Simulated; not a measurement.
Born–Oppenheimer molecular dynamics of CH$_{8}$OSi (11 atoms, charge 0, multiplicity 1). It starts at the highest image of a converged band. Of that band: The profile has 2 maxima (images 1, 4) with wells between them (image 2): this band takes more than one step, which may be the mechanism or a detour left from its start path. Neighbouring images differ by up to 3.8 eV, so the band resolves the path poorly. A vibrational analysis at the climbing image gives one clearly imaginary mode, 1364i cm⁻¹: a first-order saddle point.

Computed with an electronic-structure code, RHF/def2-SVP.

```json
{
  "ensemble": "NVE (velocity Verlet)",
  "time step": "0.5 fs",
  "steps asked": "200",
  "starting velocities drawn for": "100 K",
  "seed": "7040"
}
```

First frame:

```xyz
11
Properties=species:S:1:pos:R:3
Si -0.308 0.071 -0.085
C -0.004 0.256 2.233
H -0.593 0.756 3.015
H 0.392 -0.672 2.660
H 0.845 0.917 2.049
H 0.809 -0.888 0.032
H 0.018 1.496 -0.241
H -0.864 -0.305 -1.432
O -1.963 -0.208 0.680
H -2.509 -0.965 0.499
H -1.387 -0.105 1.582
```

Problem. What does the run give?

Solution. The run went to its last step.

```
steps done                                               : 200
time covered                                             : 100 fs
mean temperature over the second half                    : 2832 K
spread of the potential energy over the second half      : 10.9 meV per atom
mean potential energy of the second half above the start : -289.2 meV per atom
```

The conserved energy stayed within 1.6 meV per atom of its start (net change -0.56 meV per atom), so the integration is sound. The kinetic energy rose, since the run started high on the potential surface and went downhill. It ends in pieces (CH4 + H4OSi), so much of that is their flight and rotation, not heat. A run of 0.1 ps of so small a system gives no equilibrium averages. The orbitals stay closed-shell, which can raise the energy where a bond breaks towards radicals; this wasn't checked here.

Problem. What happens to the structure?

Solution. Between its relaxed ends the band would form Si1–O9, C2–H11 and break Si1–C2, O9–H11. These pairs go: Si1–O9 1.84 → 1.61 Å, C2–H11 1.57 → 1.17 Å, Si1–C2 2.34 → 7.40 Å, O9–H11 1.07 → 8.29 Å. In the last frame they stand as after the step (other bonds may differ from the relaxed reactants and products). It ends as CH4 + H4OSi. Pairs count as bonded within 1.25 times the sum of covalent radii (0.12 Å more for H–H). Another seed would give other details.

Problem. How do temperature and energy run in time?

Solution. 
| time (fs) | T (K) | potential energy less start (eV) | conserved less start (meV/atom) |
| --- | --- | --- | --- |
| 0 | 100 | 0.000 | 0.00 |
| 3 | 70 | 0.036 | 0.04 |
| 6 | 117 | -0.019 | 0.07 |
| 9 | 489 | -0.451 | 0.21 |
| 12 | 772 | -0.789 | -0.63 |
| 15 | 1345 | -1.460 | -0.99 |
| 18 | 1190 | -1.266 | 0.26 |
| 21 | 2151 | -2.397 | -0.98 |
| 24 | 2317 | -2.587 | -0.78 |
| 27 | 2157 | -2.392 | 0.09 |
| 30 | 2672 | -2.998 | -0.53 |
| 33 | 2416 | -2.692 | 0.27 |
| 36 | 2721 | -3.051 | -0.09 |
| 39 | 2759 | -3.093 | 0.01 |
| 42 | 3004 | -3.384 | -0.55 |
| 45 | 2824 | -3.173 | -0.38 |
| 48 | 2739 | -3.071 | -0.08 |
| 51 | 2879 | -3.235 | -0.27 |
| 54 | 2671 | -2.989 | 0.19 |
| 57 | 2879 | -3.234 | -0.12 |
| 60 | 2855 | -3.206 | -0.05 |
| 63 | 2886 | -3.245 | -0.32 |
| 66 | 2748 | -3.083 | -0.23 |
| 69 | 2886 | -3.244 | -0.34 |
| 72 | 2833 | -3.181 | -0.15 |
| 75 | 2849 | -3.199 | -0.17 |
| 78 | 2912 | -3.271 | 0.02 |
| 81 | 2933 | -3.298 | -0.15 |
| 84 | 2699 | -3.024 | -0.05 |
| 87 | 2700 | -3.029 | -0.32 |
| 90 | 2992 | -3.372 | -0.67 |
| 93 | 2740 | -3.071 | -0.01 |
| 96 | 2962 | -3.335 | -0.53 |
| 99 | 2660 | -2.974 | 0.40 |

Time of the run: 2.2 min on 1 thread of Intel(R) Xeon(R) 6975P-C (Granite Rapids) (shared host), peak memory 0.18 GiB.
